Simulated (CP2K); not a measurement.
# C2F3N (SMILES N#CC(F)(F)F): Pade/SZV-MOLOPT-SR-GTH (core potential)

What is the energy change on altering one bond length of C2F3N at Pade/SZV-MOLOPT-SR-GTH (core potential)? 

The results are computed with CP2K 2026.2.

1 further run of the same task is left out (set aside as unsound or not needed).

### Step 1. The structure to begin with

C2F3N: 6 atoms, total charge 0, spin state singlet. SMILES: `N#CC(F)(F)F`. The shape is that of a PBE0-D4/def2-TZVP optimisation.

Bond lengths: N1–C2 1.146 Å, C2–C3 1.481 Å, C3–F4 1.326 Å, C3–F5 1.326 Å, C3–F6 1.326 Å. Angles: N1–C2–C3 180.0°, C2–C3–F4 110.1°, C2–C3–F5 110.1°, C2–C3–F6 110.1°, F4–C3–F5 108.8°, F4–C3–F6 108.8°, F5–C3–F6 108.8°.

### Step 2. A single-point energy at Pade/SZV-MOLOPT-SR-GTH (core potential)

gas.inp

```
&GLOBAL
   PROJECT gas
   RUN_TYPE ENERGY
   PRINT_LEVEL MEDIUM
&END GLOBAL

&FORCE_EVAL
   METHOD Quickstep
   &DFT
      BASIS_SET_FILE_NAME BASIS_MOLOPT
      POTENTIAL_FILE_NAME GTH_POTENTIALS
      # Quickstep
      &QS
         METHOD GPW
         EPS_DEFAULT 1.0E-10
      &END QS
      &MGRID
         CUTOFF 400
         REL_CUTOFF 50
         NGRIDS 4
      &END MGRID
      # isolated system
      &POISSON
         PERIODIC NONE
         POISSON_SOLVER MULTIPOLE
      &END POISSON
      &SCF
         SCF_GUESS ATOMIC
         EPS_SCF 1.0E-06
         MAX_SCF 80
         ADDED_MOS 5
         &DIAGONALIZATION
            ALGORITHM STANDARD
         &END DIAGONALIZATION
         &MIXING
            METHOD BROYDEN_MIXING
            ALPHA 0.2
            NBUFFER 8
         &END MIXING
      &END SCF
      # exchange and correlation
      &XC
         &XC_FUNCTIONAL PADE
         &END XC_FUNCTIONAL
      &END XC
      &PRINT
         &MOMENTS
            PERIODIC F
            REFERENCE COM
            MAX_MOMENT 1
         &END MOMENTS
         &MO ON
            ENERGIES T
            OCCUPATION_NUMBERS T
            NDIGITS 6
            &EACH
               QS_SCF 0
            &END EACH
            ADD_LAST NUMERIC
         &END MO
         &HIRSHFELD OFF
         &END HIRSHFELD
      &END PRINT
   &END DFT
   # structure
   &SUBSYS
      &CELL
         ABC 9.3 9.9 9
         PERIODIC NONE
      &END CELL
      &COORD
         N      5.819050     3.480050     5.492500
         C      5.283150     4.374550     5.016800
         C      4.590550     5.530750     4.401800
         F      3.480950     5.129350     3.796700
         F      5.378450     6.112150     3.507500
         F      4.271750     6.419950     5.332600
      &END COORD
      &KIND N
         BASIS_SET SZV-MOLOPT-SR-GTH-q5
         POTENTIAL GTH-PADE-q5
      &END KIND
      &KIND C
         BASIS_SET SZV-MOLOPT-SR-GTH-q4
         POTENTIAL GTH-PADE-q4
      &END KIND
      &KIND F
         BASIS_SET SZV-MOLOPT-SR-GTH-q7
         POTENTIAL GTH-PADE-q7
      &END KIND
   &END SUBSYS
&END FORCE_EVAL
```

Run with:

```
$ OMP_NUM_THREADS=1 cp2k.psmp -i gas.inp -o gas.out
```

The log of the run:

```text
CP2K| version string:                                       CP2K version 2026.2
[...]
 GLOBAL| Method name                                                        CP2K
[...]
 GLOBAL| Run type                                                         ENERGY
[...]
 DFT| Spin restricted Kohn-Sham (RKS) calculation                            RKS
 DFT| Multiplicity                                                             1
[...]
 DFT| Charge                                                                   0
[...]
 FUNCTIONAL| PADE:
 QS| Method:                                                                 GPW
[...]
 QS| Density cutoff [a.u.]:                                                200.0
[...]
 QS| Relative density cutoff [a.u.]:                                        25.0
[...]
                             - Atoms:                                          6
[...]
                             - Spherical basis functions:                     24
[...]
 Number of electrons:                                                         34
[...]
     1 NoMix/Diag. 0.20E+00    0.3     1.64847367       -93.5229441742 -9.35E+01
[...]
    22 Broy./Diag. 0.20E+00    0.7     0.00000048       -93.5705169896  2.11E-05
  *** SCF run converged in    22 steps ***
[...]
  Overlap energy of the core charge distribution:               0.00001630297981
  Self energy of the core charge distribution:               -240.02872483662455
  Core Hamiltonian energy:                                     69.12118116385447
  Hartree energy:                                              96.78766447971817
  Exchange-correlation energy:                                -19.45065409957192
  Total energy:                                               -93.57051698964402
[...]
                     Mulliken Population Analysis
 #  Atom  Element  Kind  Atomic population                           Net charge
       1     N        1          5.153947                             -0.153947
       2     C        2          3.821037                              0.178963
       3     C        2          3.316499                              0.683501
       4     F        3          7.236150                             -0.236150
       5     F        3          7.236173                             -0.236173
       6     F        3          7.236194                             -0.236194
 # Total charge                             34.000000                 -0.000000
[...]
  Dipole moment [Debye]
    X= -0.2716397E+00 Y=  0.4521932E+00 Z= -0.2416512E+00  Total=      0.5802259
 ENERGY| Total FORCE_EVAL ( QS ) energy [hartree]            -93.570516989644020
[...]
```

Run time: 17 s. Hardware: 1 thread of Intel Xeon Platinum 8488C (Sapphire Rapids), shared host; peak memory 1.3 GiB.

### Step 3. The distorted shape at the same level

qs.inp

```
&GLOBAL
   PROJECT qs
   RUN_TYPE ENERGY
   PRINT_LEVEL MEDIUM
&END GLOBAL

&FORCE_EVAL
   METHOD QS
   &DFT
      BASIS_SET_FILE_NAME BASIS_MOLOPT
      POTENTIAL_FILE_NAME GTH_POTENTIALS
      CHARGE 0
      MULTIPLICITY 1
      &QS
         METHOD GPW
         EPS_DEFAULT 1.0E-10
      &END QS
      &MGRID
         CUTOFF 400
         REL_CUTOFF 50
         NGRIDS 4
      &END MGRID
      &POISSON
         PERIODIC NONE
         POISSON_SOLVER MULTIPOLE
      &END POISSON
      &SCF
         SCF_GUESS ATOMIC
         EPS_SCF 1.0E-06
         MAX_SCF 30
         &OT ON
            MINIMIZER CG
            PRECONDITIONER FULL_ALL
         &END OT
         &OUTER_SCF
            EPS_SCF 1.0E-06
            MAX_SCF 8
         &END OUTER_SCF
      &END SCF
      &XC
         &XC_FUNCTIONAL PADE
         &END XC_FUNCTIONAL
      &END XC
      &PRINT
         &MOMENTS
            PERIODIC F
            REFERENCE COM
            MAX_MOMENT 1
         &END MOMENTS
         &MO_CUBES
            NLUMO 1
            NHOMO -1
            WRITE_CUBE F
         &END MO_CUBES
         &HIRSHFELD OFF
         &END HIRSHFELD
      &END PRINT
   &END DFT
   &SUBSYS
      ! vacuum box
      &CELL
         ABC [angstrom] 9.5 10.1 9.7
         PERIODIC NONE
      &END CELL
      &COORD
         SCALED T
         N    0.61307295   0.34667248   0.63919763
         C    0.55666242   0.43523683   0.59015639
         C    0.48375716   0.54971208   0.52675433
         F    0.36695716   0.50996950   0.46437289
         F    0.63304284   0.65332752   0.36080237
         F    0.45019926   0.63775168   0.62271309
      &END COORD
      &KIND N
         BASIS_SET SZV-MOLOPT-SR-GTH-q5
         POTENTIAL GTH-PADE-q5
      &END KIND
      &KIND C
         BASIS_SET SZV-MOLOPT-SR-GTH-q4
         POTENTIAL GTH-PADE-q4
      &END KIND
      &KIND F
         BASIS_SET SZV-MOLOPT-SR-GTH-q7
         POTENTIAL GTH-PADE-q7
      &END KIND
   &END SUBSYS
&END FORCE_EVAL
```

Run with:

```
$ OMP_NUM_THREADS=1 cp2k.psmp -i qs.inp > qs.out 2>&1
```

The log of the run:

```text
CP2K| version string:                                       CP2K version 2026.2
[...]
 GLOBAL| Method name                                                        CP2K
[...]
 GLOBAL| Run type                                                         ENERGY
[...]
 DFT| Spin restricted Kohn-Sham (RKS) calculation                            RKS
 DFT| Multiplicity                                                             1
[...]
 DFT| Charge                                                                   0
[...]
 FUNCTIONAL| PADE:
 QS| Method:                                                                 GPW
[...]
 QS| Density cutoff [a.u.]:                                                200.0
[...]
 QS| Relative density cutoff [a.u.]:                                        25.0
[...]
                             - Atoms:                                          6
[...]
                             - Spherical basis functions:                     24
[...]
 Number of electrons:                                                         34
[...]
     1 OT CG       0.15E+00    0.3     0.30743562       -91.5837690723 -9.16E+01
[...]
     4 OT CG       0.95E-01    0.4     0.00000045       -93.4702217547 -3.74E-11
  *** SCF run converged in     4 steps ***
[...]
  Overlap energy of the core charge distribution:               0.00001629021731
  Self energy of the core charge distribution:               -240.02872483662455
  Core Hamiltonian energy:                                     68.46776221465208
  Hartree energy:                                              97.29509835480629
  Exchange-correlation energy:                                -19.20437377771397
  Total energy:                                               -93.47022175466284
[...]
                     Mulliken Population Analysis
 #  Atom  Element  Kind  Atomic population                           Net charge
       1     N        1          5.130974                             -0.130974
       2     C        2          3.815744                              0.184256
       3     C        2          3.408149                              0.591851
       4     F        3          7.188901                             -0.188901
       5     F        3          7.267307                             -0.267307
       6     F        3          7.188925                             -0.188925
 # Total charge                             34.000000                 -0.000000
[...]
  Dipole moment [Debye]
    X= -0.1611670E+01 Y= -0.5460451E+00 Z=  0.1287612E+01  Total=      2.1339144
[...]
 HOMO - LUMO gap [eV] :    0.489986
 ENERGY| Total FORCE_EVAL ( QS ) energy [hartree]            -93.470221754662845
[...]
```

Run time: 24 s. Hardware: 1 thread of Intel Xeon Platinum 8488C (Sapphire Rapids), shared host; peak memory 0.74 GiB.

### Step 4. What came out

At Pade/SZV-MOLOPT-SR-GTH (core potential):

| quantity | value |
| --- | --- |
| first shape: total energy | -93.57052 Eh |
| first shape: dipole moment | 0.58 D |
| first shape: HOMO energy | -9.30 eV |
| first shape: LUMO energy | -2.23 eV |
| first shape: HOMO–LUMO gap | 7.07 eV |
| distorted shape: total energy | -93.47022 Eh |
| distorted shape: dipole moment | 2.13 D |
| distorted shape: HOMO energy | -7.41 eV |
| distorted shape: LUMO energy | -6.92 eV |
| distorted shape: HOMO–LUMO gap | 0.49 eV |
| energy change with the C3–F5 bond stretched from 1.326 to 2.387 Å | 2.729 eV |

One bond (distorted shape) is far stretched, which a spin-restricted single reference describes badly; a broken-symmetry solution may lie lower. With the C3–F5 bond stretched from 1.326 to 2.387 Å the energy rises by 2.73 eV (263 kJ/mol). The first shape isn't relaxed at this level, so the change isn't measured from a minimum. A restricted reference can't describe the breaking bond well at this length. The minimal basis adds a large error of its own.
